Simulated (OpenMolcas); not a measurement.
# SiH3S (SMILES [SiH3][S]): a chain of runs

Wanted: a single-point energy (ROHF/STO-3G), then the energy (FCI/STO-3G) of SiH3S. 

The results are computed with OpenMolcas 26.06.

1 further run of the same task is left out (set aside as unsound or not needed).

## (1) Starting point

The species is SiH3S (5 atoms), meant as a doublet with charge 0. SMILES: `[SiH3][S]`. The Si1–H3 distance was set to 2.549 Å, away from the relaxed value. At this shape a bond of the SMILES string is far longer than usual.

Bond lengths: Si1–S2 2.119 Å, Si1–H4 1.457 Å, Si1–H5 1.457 Å. Angles: S2–Si1–H4 106.7°, S2–Si1–H5 106.6°, H4–Si1–H5 111.9°.

## (2) The energy at ROHF/STO-3G (run 1)

File step1.input:

```
&GATEWAY
 BasLib
 $CurrDir
 Coord
 5
 angstrom
 Si       0.369829       0.549471      -0.818881
 S        2.434059       0.180131      -0.515381
 H       -0.884570      -0.664450       1.038200
 H        0.040349       0.022111      -2.136031
 H        0.190729       1.993751      -0.751471
 Basis
 STO-3G
 Group
 NoSym

&SEWARD

&SCF
 UHF
 Spin
 2
 PrOrbitals
 1 1

&RASSCF
 FileOrb
 $Project.UnaOrb
 Spin
 2
 Nactel
 1 0 0
 Inactive
 16
 Ras2
 1
 OutOrbitals
 Canonical
 OrbListing
 Nothing
```

The basis set STO-3G is read from a file made from the Basis Set Exchange's data (not shown).

The run is started by

```console
$ export MOLCAS_MEM=1860
$ pymolcas step1.input > step1.log
```

Log:

```text
--- Start Module: gateway ---
[...]
--- Stop Module: gateway /rc=_RC_ALL_IS_WELL_ ---
[...]
      Basis functions           21
[...]
--- Start Module: scf ---
[...]
       Convergence after  29 Iterations
[...]
::    Total SCF energy                               -680.3633449420
[...]
      Total spin, S                                     0.8602127924
[...]
--- Stop Module: scf /rc=_RC_ALL_IS_WELL_ ---
--- Start Module: rasscf ---
[...]
      Number of active orbitals                  1
[...]
      Spin quantum number                      0.5
[...]
      Active orbitals                            1
[...]
      Number of CSFs                             1
[...]
      Number of root(s) required                 1
[...]
      Convergence after  9 iterations
[...]
      printout of CI-coefficients larger than  0.05 for root  1
      energy=    -680.292937
      conf/sym  1     Coeff  Weight
             1  u   1.00000 1.00000
      Natural orbitals and occupation numbers for root  1
      sym 1:   1.000000
      ************************************************************************************************************************
      *                                                    Final results                                                     *
[...]
::    RASSCF root number  1 Total energy:   -680.29293693
[...]
      Total electronic charge=   33.000000
      Total            charge=   -0.000000
[...]
      Dipole Moment (debye):
      Origin of the operator (angstrom)=    1.3897    0.3572   -0.6551
                   X= -4.4186E-02               Y=  8.2598E-01               Z= -1.1657E+00           Total=  1.4294E+00
      Quadrupole Moment (debye*angstrom):
[...]
--- Stop Module: rasscf /rc=_RC_ALL_IS_WELL_ ---
[...]
```

Wall time 2.7 s (1 thread of Arm Neoverse V1, shared host); peak memory 0.37 GiB.

## (3) A single-point energy at FCI/STO-3G (run 2)

File step2.inp:

```
* H3SSi full CI

&GATEWAY
 BasLib = $CurrDir
 Coord
 5
 angstrom
 Si       0.369829       0.549471      -0.818881
 S        2.434059       0.180131      -0.515381
 H       -0.884570      -0.664450       1.038200
 H        0.040349       0.022111      -2.136031
 H        0.190729       1.993751      -0.751471
 Basis = STO-3G
 Group = NoSym

&SEWARD

&RASSCF
 FileOrb = $CurrDir/step1.RasOrb
 Spin = 2
 Nactel = 13 0 0
 Inactive = 10
 Ras2 = 11
 CIRoot = 3 3 1
 OrbListing = Nothing
 OrbAppear = Compact
 CIOnly
```

The basis set STO-3G is read from a file made from the Basis Set Exchange's data (not shown).

The run is started by

```console
$ export MOLCAS_MEM=1860
$ pymolcas step2.inp > step2.log
```

Log:

```text
--- Start Module: gateway ---
[...]
--- Stop Module: gateway /rc=_RC_ALL_IS_WELL_ ---
--- Start Module: seward ---
[...]
      Basis functions           21
--- Stop Module: seward /rc=_RC_ALL_IS_WELL_ ---
--- Start Module: rasscf ---
[...]
      Number of active orbitals                 11
[...]
      Spin quantum number                      0.5
[...]
      Active orbitals                           11
[...]
      Number of CSFs                         76230
[...]
      Number of root(s) required                 3
[...]
      printout of CI-coefficients larger than  0.05 for root  1
      energy=    -680.445780
      conf/sym  11111111111     Coeff  Weight
             6  22222u20000  -0.65808 0.43306
            31  2222u220000  -0.48966 0.23977
            56  222u2220000  -0.08685 0.00754
           156  2222202u000  -0.30769 0.09468
           396  2222022u000   0.08500 0.00722
           436  222ud22u000   0.05475 0.00300
[...]
      Natural orbitals and occupation numbers for root  1
      sym 1:   1.997533   1.980600   1.967975   1.961592   1.667578   1.002456   1.996120   0.336523   0.035778   0.028850
               0.024993
      Natural orbitals and occupation numbers for root  2
      sym 1:   1.998232   1.981554   1.968747   1.964371   1.989705   1.628957   1.001169   0.379743   0.034957   0.028220
               0.024345
      Natural orbitals and occupation numbers for root  3
      sym 1:   1.997256   1.979880   1.968471   1.959891   1.263801   1.061776   1.996423   0.683853   0.034430   0.028917
               0.025303
[...]
::    RASSCF root number  1 Total energy:   -680.44578028
::    RASSCF root number  2 Total energy:   -680.44178433
::    RASSCF root number  3 Total energy:   -680.40398099
[...]
      Total electronic charge=   33.000000
      Total            charge=   -0.000000
[...]
      Dipole Moment (debye):
      Origin of the operator (angstrom)=    1.3897    0.3572   -0.6551
                   X= -1.2531E+00               Y= -5.7882E-02               Z=  2.1666E-01           Total=  1.2730E+00
      Quadrupole Moment (debye*angstrom):
[...]
--- Stop Module: rasscf /rc=_RC_ALL_IS_WELL_ ---
[...]
```

Run time: 17 s. Hardware: 1 thread of Arm Neoverse V1, shared host; peak memory 0.37 GiB.

The roots found:

```tsv
excited state	energy (eV)
1	0.109
2	1.137
```

## (4) Outcome

| quantity | value |
| --- | --- |
| run 1, ROHF/STO-3G: total energy | -680.29294 Eh |
| run 1, ROHF/STO-3G: dipole moment | 1.43 D |
| run 2, FCI/STO-3G: total energy | -680.44578 Eh |
| run 2, FCI/STO-3G: lowest excitation energy within this active space | 0.11 eV |

The run (run 1, ROHF/STO-3G) may have ended on a state above the lowest. Excitation energies in a minimal basis are rough.
